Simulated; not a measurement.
## 1,1-elimination

Start structure (CH5Al, singlet), relaxed at PBE0-D4/def2-TZVP:

Al1  (-0.083, 0.840, 0.633)
C2  (0.091, -0.704, -0.546)
H3  (0.979, 2.023, 0.613)
H4  (-1.310, 0.930, 1.641)
H5  (0.974, -0.660, -1.187)
H6  (0.140, -1.631, 0.036)
H7  (-0.790, -0.798, -1.191)
(Å)

The step: CH₅Al ([CH3][AlH2]) → AlH + CH₄; bonds formed: C2–H3; bonds broken: Al1–C2, Al1–H3. Program: an electronic-structure code. Basis: def2-TZVPP and def2-QZVPP. Cores are frozen in the correlated methods. Extrapolation: Hartree–Fock as exp(−7.88 √X), correlation as X^−2.97. Energies below are by CCSD(T) at an estimated basis limit (MP2 extrapolated from triple and quadruple zeta, plus CCSD(T) − MP2 in triple zeta).

Problem. What are the electronic barrier and the energy of the step, from the start structure to the end structure? (Judge from chemistry; the value comes from the calculation.)

Solution. By the calculation: Barrier 74.31 kcal/mol; step energy 23.80 kcal/mol (uphill); reverse barrier, their difference, 50.51 kcal/mol. Barrier and step energy count from the start structure, the reverse barrier from the end structure.

The saddle point: One imaginary mode of 1307i cm⁻¹.
```csv
pair,start (Å),saddle (Å),end (Å)
C2–H3,3.09,1.72,1.09
Al1–C2,1.95,2.25,3.31
Al1–H3,1.59,1.58,3.32
```

Zero-point energy (harmonic, PBE0-D4): ZPE is 29.95 kcal/mol at the start and 28.61 kcal/mol at the saddle, so the barrier goes from 74.31 to 72.97 kcal/mol.

The T1 diagnostic stays at or below 0.017. The restricted Hartree–Fock reference is unstable towards an unrestricted one at one or more of these structures. A large double-excitation amplitude points to some diradical character; no triplet was computed.

Labels in which every atom is bracketed show which atoms are joined, not bond orders.

For scale, one of the runs: CCSD(T)/def2-TZVPP, 143 basis functions, launched by `dft run in.yaml --threads 2 --pin off --events-out ev --progress --plain --max-ram 4352MiB`. Hardware: 2 CPU threads of an Intel Xeon Platinum 8375C, shared host. Wall time 13 s; peak host memory 0.79 GiB.
